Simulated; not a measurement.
NNa (charge +1), a short molecular-dynamics run

Computed with an electronic-structure code through its Python package.

The script, `run_md.py`:
```python
"""Molecular dynamics of one NNa(+) molecule."""

import dft as az
import numpy as np


def main() -> None:
    geometry_ang = [
        ("Na", (0.0, 0.0, 0.0)),
        ("N", (0.0, 0.0, 2.33)),
    ]
    molecule = az.Crystal.molecule()
    for symbol, xyz in geometry_ang:
        molecule = molecule.atom(symbol, xyz)

    base = molecule.calculation().basis(gaussian="6-31G").functional("B3LYP", dispersion="d3bj").charge(1)
    symbols = [site.symbol for site in molecule.cartesian_sites]
    start = np.array([site.position_ang for site in molecule.cartesian_sites], dtype=float)
    r = base.relax(force_tolerance=0.02, max_steps=30).run().report
    end = np.array(r["positions_ang"])
    minimum = az.Crystal.molecule()
    for symbol, place in zip(symbols, end):
        minimum = minimum.atom(symbol, place.tolist())

    # dynamics from the relaxed geometry
    base = (
        minimum.calculation()
        .basis(gaussian="6-31G")
        .functional("B3LYP", dispersion="d3bj")
        .charge(1)
        .md("nvt_nose_hoover", timestep=0.5, steps=20, temperature=500, initial_velocities="maxwell_boltzmann", seed=35, thermostat_time=50)
    )
    frames = []
    res = base.session().plan().execute(on_event=lambda e: frames.append(e["data"]) if e["event"] == "md_step" else None)
    print("t (fs)   E_pot (eV)      E_kin (eV)   T (K)   d(0-1) (A)")
    for f in frames[::2]:
        xyz = np.array(f["positions_ang"])
        print(f"{f['time_fs']:6.2f} {f['lagrangian_ev']:14.5f} {f['e_kin_ev']:10.5f} {f['temperature_k']:8.1f} {np.linalg.norm(xyz[0] - xyz[1]):9.4f}")
    kept = np.array([f["conserved_ev"] for f in frames])
    print(f"conserved energy moves by at most {1000 * np.ptp(kept):.3f} meV")
    symbols = [site.symbol for site in molecule.cartesian_sites]
    with open("last_frame.xyz", "w") as handle:
        handle.write(f"{len(symbols)}\nt = {frames[-1]['time_fs']} fs\n")
        handle.writelines("{:2s} {:10.5f} {:10.5f} {:10.5f}\n".format(s, *xyz) for s, xyz in zip(symbols, frames[-1]["positions_ang"]))


if __name__ == "__main__":
    main()
```

```console
$ python run_md.py
t (fs)   E_pot (eV)      E_kin (eV)   T (K)   d(0-1) (A)
  0.00    -5893.40878    0.02154    500.0    2.6301
  1.00    -5893.40877    0.02153    499.6    2.6232
  2.00    -5893.40869    0.02145    497.9    2.6163
  3.00    -5893.40857    0.02133    495.0    2.6094
  4.00    -5893.40838    0.02114    490.7    2.6025
  5.00    -5893.40814    0.02090    485.0    2.5957
  6.00    -5893.40783    0.02059    477.9    2.5889
  7.00    -5893.40746    0.02023    469.4    2.5822
  8.00    -5893.40703    0.01980    459.5    2.5755
  9.00    -5893.40654    0.01931    448.2    2.5689
 10.00    -5893.40599    0.01876    435.5    2.5624
conserved energy moves by at most 0.000 meV
```

`last_frame.xyz`, as written:
```text
2
t = 10.0 fs
Na   -0.00000   -0.00000   -0.12444
N     0.00000    0.00000    2.43801
```

Caveats:
- The input holds a mistake (an open-shell molecule is run without spin), so what it prints is no property of NNa.
- The trajectory is only some femtoseconds long, so its temperature is not equilibrated; where the script doesn't relax first, it starts from a rough generated geometry.
- b3lyp holds the VWN-RPA fit, as in Gaussian; the form of ORCA and Turbomole is b3lyp5.
- The temperature counts the internal degrees of freedom alone.
- The spin state was assumed, and another may lie lower.
- Run time: 28 s on 1 thread of Arm Neoverse V1 (shared host), peak memory 0.17 GiB.
